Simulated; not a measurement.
**SiClO+ (triplet): inputs that go wrong**

3 inputs are run for SiClO+ (triplet) as typed; the log has to tell whether the result can be used and what must change.

Program: an electronic-structure code, Gaussian basis. Level of theory: the settings change from run to run. These are calculated values, not measurements.

31 further runs of the same task are left out: 6 for a known fault of the program, 11 that didn't finish, 14 set aside as unsound or not needed. Runs told in other sessions of the task aren't counted.

## (1) What is computed

The geometry is a PBE0/def2-TZVP stationary point (not a proven minimum) of the parent state, kept for this charge and spin.

3 atoms, charge 1, spin multiplicity 3.

Atoms are counted from 1 here; the program's logs count them from 0.

Bond lengths: Cl1–Si2 2.047 Å, Si2–O3 1.723 Å. Angles: Cl1–Si2–O3 117.5°.

Coordinates:

```xyz
3
charge 1, multiplicity 3
Cl    0.0000   -0.1826    1.3179
Si    0.0000    0.5594   -0.5898
O     0.0000   -0.5774   -1.8850
```

## (2) Try 1

Input file in.yaml:

```yaml
crystal:
  periodic: [false, false, false]
  atoms:
    - {symbol: Cl, position_ang: [0.000000, -0.182593, 1.317915]}
    - {symbol: Si, position_ang: [0.000000, 0.559430, -0.589798]}
    - {symbol: O, position_ang: [0.000000, -0.577421, -1.885025]}
basis:
  gaussian: {orbitals: cc-pVDZ}
total_charge: 1
magnetization: {spin_polarized: false, initial_magnetization: 2}
correlation: {active_space: {window: {electrons: 4, orbitals: 4}, states: [{multiplicity: 3, weights: [0]}]}}
scf: {lower_state_search: full}
```

Run with:

```
dft run in.yaml --threads 1 --pin off --events-out ev --progress --plain --max-ram 2393MiB
```

The log of the run:

```text
Error: set 0 asks for 1 states and needs as many positive weights; it has [0.0]
```

It took 0.03 s on 1 thread of Arm Neoverse V1, shared host.

What is wrong: The run was refused. The list of states asked for (weights, spin or count) can't be met. Fix: mend what the message names.

## (3) Try 2

Input file in.yaml:

```yaml
crystal:
  periodic: [false, false, false]
  atoms:
    - {symbol: Cl, position_ang: [0.000000, -0.182593, 1.317915]}
    - {symbol: Si, position_ang: [0.000000, 0.559430, -0.589798]}
    - {symbol: O, position_ang: [0.000000, -0.577421, -1.885025]}
basis:
  gaussian: {orbitals: cc-pVDZ, point_charges: [{charge: 1.00, position_ang: [4.151, 0.901, -0.686]}]}
total_charge: 1
magnetization: {spin_polarized: false, initial_magnetization: 2}
correlation: {method: fic_mrcisd_q, electrons: outside_noble_gas, active_space: {window: {electrons: 4, orbitals: 4}, states: [{multiplicity: 3, weights: [1, 1]}], root: 5}}
scf: {lower_state_search: off}
```

Same command.

The log of the run:

```text
Error: the active space averages no state 5, counted from zero
```

Run time: 0.03 s. Hardware: 1 thread of Arm Neoverse V1, shared host.

**Diagnosis.** The run was refused. The root asked for lies beyond the states averaged. Cure: average more states or name a lower root.

## (4) Try 3

Input file in.yaml:

```yaml
crystal:
  periodic: [false, false, false]
  atoms:
    - {symbol: Cl, position_ang: [0.000000, -0.182593, 1.317915]}
    - {symbol: Si, position_ang: [0.000000, 0.559430, -0.589798]}
    - {symbol: O, position_ang: [0.000000, -0.577421, -1.885025]}
basis:
  gaussian: {orbitals: "6-31G*"}
total_charge: 1
magnetization: {spin_polarized: false, initial_magnetization: 2}
correlation: {active_space: {window: {electrons: 4, orbitals: 4}, states: [{multiplicity: 3, weights: [1, 1]}], root: 2}}
```

The command is unchanged.

The log of the run:

```text
Error: the active space averages no state 2, counted from zero
```

Wall time 0.03 s (1 thread of Arm Neoverse V1, shared host).

Diagnosis: The run was refused. The root asked for lies beyond the states averaged. Fix: average more states or name a lower root.

## (5) How the runs ended

```csv
try,level,ended,cause,time
1,"CASSCF(4,4)/cc-pVDZ",refused,"the list of states asked for (weights, spin or count) can't be met",0.03 s
2,"MRCISD+Q(4,4)/cc-pVDZ",refused,the root asked for lies beyond the states averaged,0.03 s
3,"CASSCF(4,4)/6-31G*",refused,the root asked for lies beyond the states averaged,0.03 s
```

3 refused.
